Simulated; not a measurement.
# Abstraction of F: CH2F2 + SiH2(CH3) → CH2F + SiH2(CH3)F

Species: CH2F2 (difluoromethane) `FCF`, singlet; SiH2(CH3), doublet; CH2F `[CH2]F`, doublet; SiH2(CH3)F, singlet. A radical takes F: the energy is the difference in strength between the C–F bond broken and the Si–F bond made.

Shapes, held fixed at every level: PBE0-D4/def2-TZVP. Programs: an electronic-structure code. The zero-point and thermal change to 298 K, harmonic and unscaled (PBE0-D4/def2-TZVP), is -6.8 kJ/mol.

Estimate ΔH(298 K) of this reaction.

The highest level, CCSD(T)/CBS estimate, gives ΔH(298 K) = -150.2 kJ/mol; the levels span -155.4 to -112.4. The column of differences is taken from that level and isn't an error. No measured value is set beside it here. Open shells run unrestricted unless RO is named. The CBS estimate extrapolates MP2 from def2-TZVPP and def2-QZVPP and adds CCSD(T) − MP2 in the triple-zeta set, cores frozen. Core time is wall time times threads, on shared x86 and Arm servers, and rough.

```json
{"level": "HF/def2-SVP", "kind": "Hartree–Fock", "ΔH(298 K) (kJ/mol)": "-135.8", "less CCSD(T)/CBS estimate": "+14.4", "core time (sum over the molecules)": "–"}
{"level": "SPW92/def2-TZVPP", "kind": "LDA", "ΔH(298 K) (kJ/mol)": "-112.4", "less CCSD(T)/CBS estimate": "+37.8", "core time (sum over the molecules)": "7.2 s"}
{"level": "r2SCAN-D4/def2-TZVPP", "kind": "meta-GGA", "ΔH(298 K) (kJ/mol)": "-144.1", "less CCSD(T)/CBS estimate": "+6.1", "core time (sum over the molecules)": "26 s"}
{"level": "BHLYP-D4/def2-TZVPP", "kind": "global hybrid", "ΔH(298 K) (kJ/mol)": "-155.4", "less CCSD(T)/CBS estimate": "-5.2", "core time (sum over the molecules)": "13 s"}
{"level": "wB97M-V/def2-TZVPP", "kind": "range-separated hybrid", "ΔH(298 K) (kJ/mol)": "-147.5", "less CCSD(T)/CBS estimate": "+2.7", "core time (sum over the molecules)": "51 s"}
{"level": "MP2/def2-SVP", "kind": "perturbation theory", "ΔH(298 K) (kJ/mol)": "-116.8", "less CCSD(T)/CBS estimate": "+33.4", "core time (sum over the molecules)": "–"}
{"level": "CCSD(T)/def2-SVP", "kind": "coupled cluster or CI", "ΔH(298 K) (kJ/mol)": "-114.0", "less CCSD(T)/CBS estimate": "+36.2", "core time (sum over the molecules)": "8 s"}
{"level": "CCSD(T)/CBS estimate", "kind": "coupled cluster or CI", "ΔH(298 K) (kJ/mol)": "-150.2", "less CCSD(T)/CBS estimate": "0.0", "core time (sum over the molecules)": "4.8 min"}
```

Cost: 24 of the runs behind this (inputs of 4 to 8 atoms) took 0.25 to 69 s of wall time each (median 1.9 s), on 2 threads of AMD EPYC 7R13 (where recorded). For example: CCSD(T)/def2-SVP single point (4 runs), 0.3 to 2 s each; BHLYP-D4/def2-TZVPP single point (4 runs), 0.5 to 3.3 s each; r2SCAN-D4/def2-TZVPP single point (4 runs), 0.9 to 7 s each; wB97M-V/def2-TZVPP single point (4 runs), 1.6 to 13 s each; PBE0-D4/def2-TZVP vibrational analysis (4 runs), 7 to 69 s each. The times give a sense of scale, and aren't a controlled comparison. Some hosts were shared with other jobs. The program was a development build.
